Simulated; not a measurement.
Input for the program: U-B3LYP/def2-TZVPP on C4H6 (SMILES C=CC=C), 2S+1 = 1, a spin state set in the input, which need not be the lowest, at the other state's geometry.

Input:
```yaml
crystal:
  periodic: [false, false, false]
  atoms:
    - {symbol: C, position_ang: [1.35753252, 1.18526925, 0.65188584]}
    - {symbol: C, position_ang: [0.47205796, 0.05182959, 0.48099576]}
    - {symbol: C, position_ang: [-0.47205796, -0.05182959, -0.48099576]}
    - {symbol: C, position_ang: [-1.35753252, -1.18526925, -0.65188584]}
    - {symbol: H, position_ang: [1.29829342, 2.03568923, -0.01328067]}
    - {symbol: H, position_ang: [2.09111519, 1.20369145, 1.44320246]}
    - {symbol: H, position_ang: [0.58383353, -0.76955646, 1.18327283]}
    - {symbol: H, position_ang: [-0.58383353, 0.76955646, -1.18327283]}
    - {symbol: H, position_ang: [-2.09111519, -1.20369145, -1.44320246]}
    - {symbol: H, position_ang: [-1.29829342, -2.03568923, 0.01328067]}
basis:
  gaussian:
    orbitals: def2-TZVPP
hamiltonian:
  xc: {name: B3LYP}
magnetization: {spin_polarized: true, initial_magnetization: 0}
```

Output:

```
WARN dft: RAYON_NUM_THREADS=2 ignored (pool sized by the plan → 2); use --threads N
Functional definition: B3LYP
integrals: 0.09 GiB planned
1074 factors; their error is unknown
mean field: 1.17 GiB planned
mean field evaluation 1: about -4237.6730 eV, gradient 4.0e1 eV
mean field evaluation 2: about -4234.1007 eV, gradient 4.7e1 eV
mean field evaluation 4: about -4245.8409 eV, gradient 4.0e0 eV
mean field evaluation 8: about -4245.9199 eV, gradient 2.8e-2 eV
mean field evaluation 16: about -4245.9110 eV, gradient 3.6e-5 eV
mean field -4245.91095864 eV, -156.0343497481 hartree, gradient 1.3e-5 eV, S^2 0.000000; 1 other end points of the search recorded, 0 dependent functions left out
reference -4245.91121940 eV, -156.0343593309 hartree; 15, 15 occupied and 193, 193 virtual orbitals, 1074 factors
Total energy: -4245.91121940 eV, -156.0343593309 hartree
```

Self-consistency was reached.

Cost: about 10 core-seconds (a rough figure).
